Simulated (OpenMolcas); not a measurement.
**A workflow on S2O (Disulfur monoxide)**

Aim: a series of 14 runs (HF/6-31G**, CASSCF(4,4)/6-31G**, MRCI(4,4)/6-31G**, CASPT2[IPEA 0.15](4,4)/6-31G**, MC-PDFT[tLSDA](4,4)/6-31G**, MC-PDFT[ftBLYP](4,4)/6-31G**, DMRG(4,4)/6-31G**, CASPT2(4,4)/6-31G**, and more) of OS2. 

The results are computed with OpenMolcas 26.06.

1 further run of the same task is left out (it didn't finish).

## Step 1: Starting point

S2O has 3 atoms, charge 0, and is taken as a singlet. As SMILES, `O=S=S`. The coordinates come from a PBE0-D4/def2-TZVP relaxation.

Bond lengths: O1–S2 1.453 Å, S2–S3 1.880 Å. Angles: O1–S2–S3 117.8°.

## Step 2: The energy at HF/6-31G(d,p) (RICD fitting, Cartesian functions) (run 1)

struct.xyz

```xyz
3

O      0.451630     1.204020     0.493170
S      0.529120    -0.205510     0.148940
S     -0.980740    -0.998510    -0.642110
```

step1.input

```
>>> EXPORT MOLCAS_PRINT=2
&GATEWAY
COORD = struct.xyz
BASIS = 6-31G**
GROUP = NoSym
RICD
&SEWARD
&SCF
PRORBITALS = 1 1
```

Command:

```bash
$ export MOLCAS_MEM=1860
$ pymolcas step1.input > step1.log
```

Log:

```text
--- Start Module: gateway ---
[...]
--- Stop Module: gateway /rc=_RC_ALL_IS_WELL_ ---
--- Start Module: seward ---
[...]
      Basis functions           53
--- Stop Module: seward /rc=_RC_ALL_IS_WELL_ ---
[...]
--- Start Module: scf ---
[...]
       Convergence after  14 Iterations
[...]
::    Total SCF energy                               -869.8052349517
[...]
      Total spin, S                                     0.0000000000
[...]
      Total electronic charge=   40.000000
      Total            charge=   -0.000000
[...]
      Dipole Moment (debye):
      Origin of the operator (angstrom)=   -0.0903   -0.2406   -0.0986
                   X=  1.0802E+00               Y= -1.6187E+00               Z= -1.4139E-02           Total=  1.9461E+00
      Quadrupole Moment (debye*angstrom):
[...]
--- Stop Module: scf /rc=_RC_ALL_IS_WELL_ ---
[...]
```

Wall time 3.6 s (1 thread of Arm Neoverse N1, shared host); peak memory 0.083 GiB.

## Step 3: The excited states at CASSCF(4,4)/6-31G(d,p) (RICD fitting, Cartesian functions, 5 states averaged) (run 2)

struct.xyz is that of step 2.

step2.inp

```
>>> EXPORT MOLCAS_PRINT=2

&gateway
 coord=struct.xyz
 basis=6-31G**
 group=NoSym
 ricd

&seward

&rasscf
 fileorb=$CurrDir/step1.ScfOrb
 spin=1
 nactel=4 0 0
 inactive=18
 ras2=4
 ciroot=5 5 1
 orblisting=Nothing
```

Command:

```bash
$ export MOLCAS_MEM=1860
$ pymolcas step2.inp > step2.log
```

Log:

```text
--- Start Module: gateway ---
[...]
--- Stop Module: gateway /rc=_RC_ALL_IS_WELL_ ---
--- Start Module: seward ---
[...]
      Basis functions           53
--- Stop Module: seward /rc=_RC_ALL_IS_WELL_ ---
--- Start Module: rasscf ---
[...]
      Number of active orbitals                  4
[...]
      Spin quantum number                      0.0
[...]
      Active orbitals                            4
[...]
      Number of CSFs                            20
[...]
      Number of root(s) required                 5
[...]
      Convergence after 21 iterations
[...]
      printout of CI-coefficients larger than  0.05 for root  1
      energy=    -869.829485
      conf/sym  1111     Coeff  Weight
             1  2200  -0.85529 0.73153
             4  u2d0  -0.49418 0.24421
            12  0220   0.14460 0.02091
[...]
      Natural orbitals and occupation numbers for root  1
      sym 1:   1.867686   1.995711   0.132423   0.004180
      Natural orbitals and occupation numbers for root  2
      sym 1:   1.999322   0.999993   1.000019   0.000666
      Natural orbitals and occupation numbers for root  3
      sym 1:   1.666993   1.834207   0.332609   0.166190
      Natural orbitals and occupation numbers for root  4
      sym 1:   1.781143   1.260365   0.223212   0.735280
      Natural orbitals and occupation numbers for root  5
      sym 1:   1.002374   1.991610   0.007241   0.998775
      ************************************************************************************************************************
      *                                                    Final results                                                     *
[...]
::    RASSCF root number  1 Total energy:   -869.82948472
::    RASSCF root number  2 Total energy:   -869.74507204
::    RASSCF root number  3 Total energy:   -869.60335917
::    RASSCF root number  4 Total energy:   -869.53817706
::    RASSCF root number  5 Total energy:   -869.52668812
[...]
      Total electronic charge=   40.000000
      Total            charge=   -0.000000
[...]
      Dipole Moment (debye):
      Origin of the operator (angstrom)=   -0.0903   -0.2406   -0.0986
                   X=  1.4561E+00               Y= -5.1510E-01               Z=  4.2327E-01           Total=  1.6015E+00
      Quadrupole Moment (debye*angstrom):
[...]
--- Stop Module: rasscf /rc=_RC_ALL_IS_WELL_ ---
[...]
```

It took 6.6 s on 1 thread of Arm Neoverse N1, shared host; peak memory 0.085 GiB.

The roots found:

```
excited state  energy (eV)
            1        2.297
            2        6.153
            3        7.927
            4        8.240
```

Runs 3 to 4 aren't shown in full; the table further down has their settings and results.

## Step 4: The excited states at MC-PDFT[tLSDA](4,4)/6-31G(d,p) (RICD fitting, Cartesian functions, 5 states averaged) (run 5)

struct.xyz is that of step 3.

step5.input

```
&gateway
coord=struct.xyz
basis=6-31G**
group=NoSym
ricd
&seward
&rasscf
fileorb=$CurrDir/step2.RasOrb
spin=1
nactel=4 0 0
inactive=18
ras2=4
ciroot=5 5 1
orblisting=Nothing
&mcpdft
ksdft=T:LSDA
```

Command:

```bash
$ export MOLCAS_MEM=1860
$ pymolcas step5.input > step5.log
```

Log:

```text
--- Start Module: gateway ---
[...]
--- Stop Module: gateway /rc=_RC_ALL_IS_WELL_ ---
[...]
      Basis functions           53
[...]
--- Start Module: rasscf ---
[...]
      Number of active orbitals                  4
[...]
      Spin quantum number                      0.0
[...]
      Active orbitals                            4
[...]
      Number of CSFs                            20
[...]
      Number of root(s) required                 5
[...]
      Convergence after  4 iterations
[...]
      printout of CI-coefficients larger than  0.05 for root  1
      energy=    -869.829485
      conf/sym  1111     Coeff  Weight
             1  2200  -0.85529 0.73153
             4  u2d0  -0.49418 0.24421
            12  0220   0.14460 0.02091
[...]
      Natural orbitals and occupation numbers for root  1
      sym 1:   1.867687   1.995711   0.132422   0.004180
      Natural orbitals and occupation numbers for root  2
      sym 1:   1.999322   0.999993   1.000019   0.000666
      Natural orbitals and occupation numbers for root  3
      sym 1:   1.666990   1.834208   0.332612   0.166190
      Natural orbitals and occupation numbers for root  4
      sym 1:   1.781143   1.260364   0.223213   0.735281
      Natural orbitals and occupation numbers for root  5
      sym 1:   1.002374   1.991610   0.007241   0.998775
      ************************************************************************************************************************
      *                                                    Final results                                                     *
[...]
::    RASSCF root number  1 Total energy:   -869.82948493
::    RASSCF root number  2 Total energy:   -869.74507182
[...]
      Total electronic charge=   40.000000
      Total            charge=   -0.000000
[...]
      Dipole Moment (debye):
      Origin of the operator (angstrom)=   -0.0903   -0.2406   -0.0986
                   X=  1.4561E+00               Y= -5.1511E-01               Z=  4.2327E-01           Total=  1.6015E+00
      Quadrupole Moment (debye*angstrom):
[...]
--- Stop Module: rasscf /rc=_RC_ALL_IS_WELL_ ---
[...]
--- Start Module: mcpdft ---
[...]
 ###    WARNING: Deprecation warning: KSDF should be replaced                ###
 ###    with FUNC keyword                                                    ###
 ###############################################################################
[...]
::    MCPDFT root number  2 Total energy:   -868.94276637
::    MCPDFT root number  3 Total energy:   -868.88710842
::    MCPDFT root number  4 Total energy:   -868.83247524
::    MCPDFT root number  5 Total energy:   -868.78362498
--- Stop Module: mcpdft /rc=_RC_ALL_IS_WELL_ ---
[...]
```

Wall time 6.3 s (1 thread of Arm Neoverse N1, shared host); peak memory 0.085 GiB.

The roots found:

```
excited state  energy (eV)
            1        2.779
            2        4.293
            3        5.780
            4        7.109
```

Runs 6 to 13 aren't shown in full; the table further down has their settings and results.

## Step 5: Energy and gradient at CASSCF(4,4)/6-31G(d,p) (RICD fitting, Cartesian functions, 5 states averaged, root 1) (run 14)

struct.xyz is that of step 4.

step14.input

```
>>> EXPORT MOLCAS_PRINT=2

&GATEWAY
 Coord
 struct.xyz
 Basis
 6-31G**
 Group
 NoSym
 RICD

&SEWARD

&RASSCF
 FileOrb
 $CurrDir/step2.RasOrb
 Spin
 1
 Nactel
 4 0 0
 Inactive
 18
 Ras2
 4
 CIRoot
 5 5 1
 RlxRoot
 1
 OrbListing
 Nothing

&ALASKA
```

Command:

```bash
$ export MOLCAS_MEM=1860
$ pymolcas step14.input > step14.log
```

Log:

```text
--- Start Module: gateway ---
[...]
--- Stop Module: gateway /rc=_RC_ALL_IS_WELL_ ---
[...]
      Basis functions           53
[...]
      Number of active orbitals                  4
[...]
      Spin quantum number                      0.0
[...]
      Active orbitals                            4
[...]
      Number of CSFs                            20
[...]
      Number of root(s) required                 5
[...]
      Convergence after  4 iterations
[...]
      printout of CI-coefficients larger than  0.05 for root  1
      energy=    -869.829485
      conf/sym  1111     Coeff  Weight
             1  2200  -0.85529 0.73153
             4  u2d0  -0.49418 0.24421
            12  0220   0.14460 0.02091
[...]
      Natural orbitals and occupation numbers for root  1
      sym 1:   1.867687   1.995711   0.132422   0.004180
      Natural orbitals and occupation numbers for root  2
      sym 1:   1.999322   0.999993   1.000019   0.000666
      Natural orbitals and occupation numbers for root  3
      sym 1:   1.666990   1.834208   0.332612   0.166190
      Natural orbitals and occupation numbers for root  4
      sym 1:   1.781143   1.260364   0.223213   0.735281
      Natural orbitals and occupation numbers for root  5
      sym 1:   1.002374   1.991610   0.007241   0.998775
      ************************************************************************************************************************
      *                                                    Final results                                                     *
[...]
::    RASSCF root number  1 Total energy:   -869.82948493
::    RASSCF root number  2 Total energy:   -869.74507182
::    RASSCF root number  3 Total energy:   -869.60335914
::    RASSCF root number  4 Total energy:   -869.53817695
::    RASSCF root number  5 Total energy:   -869.52668827
[...]
      Total electronic charge=   40.000000
      Total            charge=   -0.000000
[...]
--- Start Module: mclr ---
[...]
      Dipole Moment (debye):
      Origin of the operator (angstrom)=   -0.0903   -0.2406   -0.0986
                   X=  2.2170E-01               Y= -2.1062E+00               Z= -4.7363E-01           Total=  2.1701E+00
      Quadrupole Moment (debye*angstrom):
[...]
--- Stop Module: mclr /rc=_RC_ALL_IS_WELL_ ---
[...]
--- Start Module: alaska ---
[...]
--- Stop Module: alaska /rc=_RC_ALL_IS_WELL_ ---
[...]
```

Wall time 7.8 s (1 thread of Arm Neoverse N1, shared host); peak memory 0.085 GiB.

The roots found:

```
excited state  energy (eV)
            1        2.297
            2        6.153
            3        7.927
            4        8.240
```

## Step 6: The series

```
run                                                                                                                                                                level      starting guess      task  partner  energy (Eh)  dipole moment (D) of the reference  wall time
  1                                                                                                                       HF/6-31G** (RICD fitting, Cartesian functions)                   –    energy     base  -869.805235                                1.95      3.6 s
  2                                                                                           CASSCF(4,4)/6-31G** (RICD fitting, Cartesian functions, 5 states averaged)  orbitals of step 1   excited     base  -869.829485                                2.38      6.6 s
  3                                                                                                           MRCI(4,4)/6-31G** (Cartesian functions, 2 states averaged)  orbitals of step 2   excited     base  -870.230315                                1.84    1.8 min
  4  CASPT2[IPEA 0.15](4,4)/6-31G** (RICD fitting, Cartesian functions, PCM dimethylsulfoxide, ipea shift 0.15 Eh, pt2 variant MS, real shift 0.1 Eh, 5 states averaged)  orbitals of step 2   excited     base  -870.267793                                2.92       31 s
  5                                                                                   MC-PDFT[tLSDA](4,4)/6-31G** (RICD fitting, Cartesian functions, 5 states averaged)  orbitals of step 2   excited     base  -869.044884                                2.38      6.3 s
  6                                                                                  MC-PDFT[ftBLYP](4,4)/6-31G** (RICD fitting, Cartesian functions, 5 states averaged)  orbitals of step 2   excited     base  -871.673789                                   –       11 s
  7                                                                                             DMRG(4,4)/6-31G** (RICD fitting, Cartesian functions, bond dimension 32)  orbitals of step 2    energy     base  -869.875458                                1.61       14 s
  8                                                                                           CASSCF(4,4)/6-31G** (RICD fitting, Cartesian functions, 5 states averaged)  orbitals of step 2   excited     base  -869.829485                                2.38      5.7 s
  9                                    CASPT2(4,4)/6-31G** (RICD fitting, Cartesian functions, ipea shift 0.25 Eh, pt2 variant MS, real shift 0.2 Eh, 5 states averaged)  orbitals of step 2   excited     base  -870.261157                                2.38      7.5 s
 10                                                                 CASPT2[IPEA 0.5](4,4)/6-31G** (RICD fitting, Cartesian functions, ipea shift 0.5 Eh, pt2 variant SS)  orbitals of step 2    energy  rattled  -870.240171                                1.47      6.9 s
 11                                                  CASPT2[IPEA 0](4,4)/6-31G** (RICD fitting, Cartesian functions, ipea shift 0 Eh, pt2 variant MS, 5 states averaged)  orbitals of step 2   excited     base  -870.269843                                2.38      6.6 s
 12                                                                                                              CASSCF(4,4)/6-31G** (RICD fitting, Cartesian functions)  orbitals of step 2  optimise     base  -869.876701                                1.63       24 s
 13                                                              SC-NEVPT2(4,4)/6-31G** (RICD fitting, Cartesian functions, pt2 variant QD-SC-NEVPT2, 5 states averaged)  orbitals of step 2   excited     base  -870.262698                                2.38        6 s
 14                                                                                   CASSCF(4,4)/6-31G** (RICD fitting, Cartesian functions, 5 states averaged, root 1)  orbitals of step 2  gradient     base  -869.829485                                2.38      7.8 s
```

## Step 7: What came out

| quantity | value |
| --- | --- |
| run 14, CASSCF(4,4)/6-31G**: energy of the lowest of 5 roots | -869.82948 Eh |
| run 14, CASSCF(4,4)/6-31G**: dipole moment (CASSCF density) | 2.38 D |
| run 14, CASSCF(4,4)/6-31G**: largest force on an atom | 0.149 eV/Å |
| run 14, CASSCF(4,4)/6-31G**: lowest excitation energy within this active space | 2.30 eV |

All runs together took 4.1 min, the longest 1.8 min.
